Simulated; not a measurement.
Input for the program: R-BHLYP/def2-TZVPPD on C2H6 (SMILES CC) with ghost functions. Files ending in .json are basis or fitting sets from the Basis Set Exchange.

Input:
```yaml
crystal:
  periodic: [false, false, false]
  atoms:
    - {symbol: C, position_ang: [0.71617614, -0.47087965, 0.10971482]}
    - {symbol: C, position_ang: [-0.53952050, 0.29996342, 0.50558208]}
    - {symbol: H, position_ang: [0.53008685, -1.12198579, -0.74682486]}
    - {symbol: H, position_ang: [1.07685118, -1.09456708, 0.92948241]}
    - {symbol: H, position_ang: [1.52698939, 0.20851676, -0.15836518]}
    - {symbol: H, position_ang: [-0.89378254, 0.92890193, -0.31341234]}
    - {symbol: H, position_ang: [-0.34803582, 0.95023790, 1.36105573]}
    - {symbol: H, position_ang: [-1.35569895, -0.37614513, 0.77153973]}
basis:
  gaussian:
    orbitals: def2-TZVPPD.json
    ghost_atoms:
      - {symbol: C, position_ang: [0.26599339, -1.04725861, 3.94774135]}
      - {symbol: Br, position_ang: [1.53544756, 0.44174008, 3.92642142]}
      - {symbol: H, position_ang: [-0.46866093, -0.86151406, 3.17270199]}
      - {symbol: H, position_ang: [-0.19369966, -1.07224854, 4.92935557]}
      - {symbol: H, position_ang: [0.82303090, -1.95663552, 3.75188295]}
hamiltonian:
  xc: {name: BHLYP}
scf: {lower_state_search: off}
```

Task: Give the final energy of this run.

Result: -79.8026 hartree.
